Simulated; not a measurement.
Input file:

```yaml
crystal:
  periodic: [false, false, false]
  atoms:
    - {symbol: N, position_ang: [-1.846773, 0.025300, -0.018825]}
    - {symbol: H, position_ang: [-2.144053, 0.993134, -0.018825]}
    - {symbol: H, position_ang: [-2.144052, -0.376999, 0.861435]}
    - {symbol: H, position_ang: [-0.725773, 0.025300, -0.018825]}
    - {symbol: Si, position_ang: [0.986227, 0.025300, -0.018825]}
    - {symbol: H, position_ang: [1.598408, -0.848984, 1.071187]}
    - {symbol: H, position_ang: [1.598407, -0.848984, -1.108837]}
basis:
  gaussian: {orbitals: cc-pVDZ}
magnetization: {spin_polarized: false}
correlation: {method: mp2, electrons: outside_noble_gas}
accuracy: high
output: {forces: true}
```

```sh
$ dft run in.yaml --threads 1 --pin off --events-out ev --progress --plain --max-ram 2393MiB
```

Roughly how long does this take on 1 thread of Arm Neoverse V2, shared host, and how much host memory?

2.1 s wall and 0.19 GiB.

```
1287 factors; integrals over basis functions are off by at most 3.8e-9 eV
mean field evaluation 1: about -9417.1766 eV, gradient 3.0e1 eV
mean field evaluation 2: about -9417.1805 eV, gradient 3.0e1 eV
mean field evaluation 4: about -9419.5553 eV, gradient 2.5e0 eV
mean field evaluation 8: about -9419.6305 eV, gradient 1.6e-1 eV
mean field -9419.63115250 eV, -346.1650599991 hartree, gradient 7.5e-8 eV, S^2 0.000000; 0 other end points of the search recorded, 0 dependent functions left out; unrestricted orbitals would lower it
mean field evaluation 16: about -9419.7191 eV, gradient 3.6e0 eV
6 core orbitals not correlated: weight in the atoms' cores, before any rotation towards them, 1.000 or more for the frozen orbitals, at most 0.000 for the correlated occupied ones
reference -9419.63115250 eV, -346.1650599991 hartree; 7, 7 occupied and 44, 44 virtual orbitals, 1287 factors
second order -7.93156555 eV of doubles, -0.00000000 eV of singles
the calculation of the forces begins
Total energy: -9427.56271805 eV, -346.4565396569 hartree
Atom 0 at    -1.846773     0.025300    -0.018825 Å, force     1.209836    -1.339872    -0.916856 eV/Å
Atom 1 at    -2.144053     0.993134    -0.018825 Å, force     0.397393     0.635930     0.157715 eV/Å
Atom 2 at    -2.144052    -0.376999     0.861435 Å, force     0.006881    -0.143293     0.567641 eV/Å
Atom 3 at    -0.725773     0.025300    -0.018825 Å, force    -3.767751     0.733521     0.219116 eV/Å
Atom 4 at     0.986227     0.025300    -0.018825 Å, force     2.741877     0.280078    -0.080992 eV/Å
Atom 5 at     1.598408    -0.848984     1.071187 Å, force    -0.304038    -0.081462     0.112198 eV/Å
Atom 6 at     1.598407    -0.848984    -1.108837 Å, force    -0.284199    -0.084903    -0.058823 eV/Å
Dipole moment:    -0.041077     0.137850     0.260187 e Å
```

Forces (eV/Å):
```
N    1.210 -1.340 -0.917
H    0.397  0.636  0.158
H    0.007 -0.143  0.568
H   -3.768  0.734  0.219
Si   2.742  0.280 -0.081
H   -0.304 -0.081  0.112
H   -0.284 -0.085 -0.059
```
